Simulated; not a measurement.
Reaction: C2H8N2 (SMILES NCCN) → NH2 (SMILES [NH2], doublet) + C2H6N (SMILES [CH2]CN, doublet) (the C-N bond breaks)
Each species at its own B3LYP-D3(BJ)/def2-TZVP minimum, one conformer.

Wanted: bond dissociation energy (0 K, harmonic B3LYP-D3(BJ) zero-point energies), in kJ/mol. Radicals and triplets start from unrestricted determinants; spin-orbit coupling is neglected. Cores are frozen in correlated methods. Rows without X2C or -DK are non-relativistic. CBS(X,Y): correlation extrapolated as X^-3, Hartree-Fock from the larger set. A bracket is a step between two methods taken in the basis named. Functionals run without relativity, which enters their misses. '+ core + X2C': CCSD(T) terms for core correlation (cc-pwCVTZ) and scalar relativity (cc-pVTZ-DK).

```
level                                                                     program  bond dissociation energy (kJ/mol)  difference against the last row
------------------------------------------------------------------------  -------  ---------------------------------  -------------------------------
HF/cc-pVDZ                                                                unnamed                              207.7                           -144.6
r2SCAN/def2-TZVPD                                                         unnamed                              312.8                            -39.5
wB97M-V/def2-TZVPD                                                        unnamed                              352.0                             -0.3
MP2/cc-pVDZ                                                               unnamed                              353.4                              1.1
CCSDT(Q)/cc-pVDZ                                                          unnamed                              326.8                            -25.5
CCSD(T)/CBS(cc-pVTZ,cc-pVQZ) + [CCSDT(Q) - CCSD(T)]/cc-pVDZ + core + X2C  unnamed                              352.3                              0.0
```
